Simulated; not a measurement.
Basis-set extrapolation for C₂HFO (PBE0-D4/def2-TZVP geometry, frozen core, the Gaussian-basis code of the program). Multiplicity 1, RHF reference.

```tsv
	def2-TZVPP	def2-QZVPP
HF	-250.587130	-250.598172
MP2 correlation	-0.758787	-0.820787
CCSD(T) correlation	-0.808123	not run
```

Energies in hartree. Use E(X) = E(∞) + A·exp(−7.88·√X) for Hartree–Fock and E(X) = E(∞) + B·X^(−2.97) for correlation, with X = 3 and 4, and add CCSD(T) minus MP2 of the smaller set to the MP2 limit.

**Question.** What is the CCSD(T) energy at the basis-set limit?

**Answer.** HF limit: -250.598172 + (-0.011042) × 0.13774 = -250.59969. MP2 limit: -0.820787 + (-0.062000) × 0.74074 = -0.86671. Higher-order term: -0.808123 − (-0.758787) = -0.04934. Total: -251.51574 hartree, 3.28 eV below CCSD(T)/def2-TZVPP.

Wall times of runs on this molecule (5 atoms): PBE0-D4/def2-TZVPP single point, 1.3 s; PBE0-D4/def2-TZVP vibrational analysis, 34 s. They ran on 2 threads of Arm Neoverse V1. The hosts were shared with other jobs. The program was a development build.
